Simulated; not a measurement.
Tetradymite Bi2Te3, treated with rVV10 (plane waves, PAW).

Predict the interlayer binding energy, layer repeat distance and gap between the layers.


interlayer binding energy: 26.5 meV/Å²
layer repeat distance: 10.352 Å
gap between the layers: 2.740 Å

Spin–orbit coupling is not included; it can shift volumes and moduli of such heavy elements.

Static lattice: no zero-point or thermal effects.

Cost on a shared machine: very roughly 17 core-minutes.
